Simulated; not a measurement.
The molecule CCl, multiplicity 2 (the spin of the measured ground state).

D_e counts from the fitted minimum to each atom's lowest state at the same level, without counterpoise.

Frozen-core correlation.

The values were computed with an electronic-structure code.

### Question
Give the bond energy D_e at the level PBE0/def2-TZVPP.

### Answer
101.3 kcal/mol

### Question
Estimate the bond energy D_e that B2PLYP/def2-TZVPP returns for this input.

### Answer
96.2 kcal/mol

### Question
Estimate the bond energy D_e that SVWN5/def2-TZVPP returns for this input.

### Answer
125.9 kcal/mol
